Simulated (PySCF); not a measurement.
N2, singlet, at a GFN2-xTB geometry. Base run: R2SCAN/def2-SVP (PySCF).

Geometry (Å):
```xyz
2

N      0.0000     0.0000    -0.5491
N      0.0000     0.0000     0.5491
```
All else is at PySCF's defaults.
Base energy -109.37782 Eh.

The base run was repeated with changes; each row names its change, and settings that it needs were set with it.

```json
[
 {"change": "base", "ΔE vs base (eV)": "0.00", "<S^2>": "0.000", "SCF cycles": "6", "outcome": "converged"},
 {"change": "charge = -1; multiplicity = 2; reference = restricted open-shell", "ΔE vs base (eV)": "3.22", "<S^2>": "0.750", "SCF cycles": "10", "outcome": "converged"},
 {"change": "charge = 0; multiplicity = 5", "ΔE vs base (eV)": "14.43", "<S^2>": "6.009", "SCF cycles": "9", "outcome": "converged"},
 {"change": "charge = 1; multiplicity = 2", "ΔE vs base (eV)": "15.63", "<S^2>": "0.754", "SCF cycles": "7", "outcome": "converged"},
 {"change": "charge = 0; multiplicity = 3; reference = restricted open-shell", "ΔE vs base (eV)": "-", "<S^2>": "-", "SCF cycles": "50", "outcome": "not converged"},
 {"change": "charge = 1; multiplicity = 2; reference = restricted open-shell", "ΔE vs base (eV)": "15.70", "<S^2>": "0.750", "SCF cycles": "6", "outcome": "converged"},
 {"change": "charge = 2; multiplicity = 1", "ΔE vs base (eV)": "44.90", "<S^2>": "0.000", "SCF cycles": "6", "outcome": "converged"},
 {"change": "charge = -1; multiplicity = 2", "ΔE vs base (eV)": "3.18", "<S^2>": "0.752", "SCF cycles": "8", "outcome": "converged"},
 {"change": "charge = 1; multiplicity = 4", "ΔE vs base (eV)": "___", "<S^2>": "___", "SCF cycles": "8", "outcome": "converged"},
 {"change": "reference = unrestricted", "ΔE vs base (eV)": "0.00", "<S^2>": "0.000", "SCF cycles": "6", "outcome": "converged"},
 {"change": "charge = 0; multiplicity = 3", "ΔE vs base (eV)": "___", "<S^2>": "___", "SCF cycles": "10", "outcome": "converged"}
]
```

Q: Some entries are withheld; supply them.

A: 
- charge = 1; multiplicity = 4, ΔE vs base (eV): 22.79
- charge = 1; multiplicity = 4, <S^2>: 3.755
- charge = 0; multiplicity = 3, ΔE vs base (eV): 7.57
- charge = 0; multiplicity = 3, <S^2>: 2.006

Open shells are given as the SCF converged; they aren't shown to be the lowest states, and a large step between rows can be another state.

All states are at the same geometry, so the differences are vertical. Another spin state of an ion may lie lower. Anions depend strongly on diffuse functions, and one that lies above the neutral species isn't bound at this level. A row whose <S^2> is well above S(S+1) is a mixture of spin states.
